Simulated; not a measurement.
## Match the barriers

Saddle point of C₂H₄ClF, closed shell (C₂H₄ClF (FCCCl) → C₂H₃F (C=CF) + HCl; bonds formed: Cl1–H8; bonds broken: Cl1–C2, C5–H8), PBE0-D4/def2-TZVP structure:

```
8
angstrom
Cl -1.4756 -1.5830 0.6281
C -0.2178 0.0892 -0.7168
H 0.0272 -0.7114 -1.3993
H -1.1279 0.6499 -0.8835
C 0.6663 0.4245 0.2963
F 0.4460 1.5548 0.9961
H 1.7068 0.1154 0.2818
H -0.0250 -0.5396 0.7974
```

Program: an electronic-structure code. Basis: def2-TZVPP, with def2-QZVPP for the basis limit. Cores are frozen in the correlated methods. B3LYP uses VWN-RPA correlation. Extrapolation: Hartree–Fock as exp(−7.88 √X), correlation as X^−2.97. Four methods, as single points on the PBE0-D4 structures, gave these electronic barriers from the start structure: 57.35, 62.05, 71.88, 75.31 kcal/mol.

(1) The methods were, in alphabetical order, B3LYP-D4, HF, MP2, PBE-D4. Which gave which? (A judgement: the text doesn't fix the answer.)

No T1 diagnostic of these runs exceeds 0.024.

Results:

(1) The calculation gives: PBE-D4 57.35; B3LYP-D4 62.05; MP2 71.88; HF 75.31 kcal/mol. For comparison, CCSD(T) at an estimated basis limit (MP2 extrapolated from triple and quadruple zeta, plus CCSD(T) − MP2 in triple zeta) gives 68.17 kcal/mol.

For scale, one of the runs: CCSD(T)/def2-TZVPP, 191 basis functions, launched by `dft run in.yaml --threads 2 --pin off --events-out ev --progress --plain --max-ram 4352MiB`. The run took 65 s on 2 CPU threads of an Arm Neoverse V2 (shared host), with 2.2 GiB of host memory at its peak.
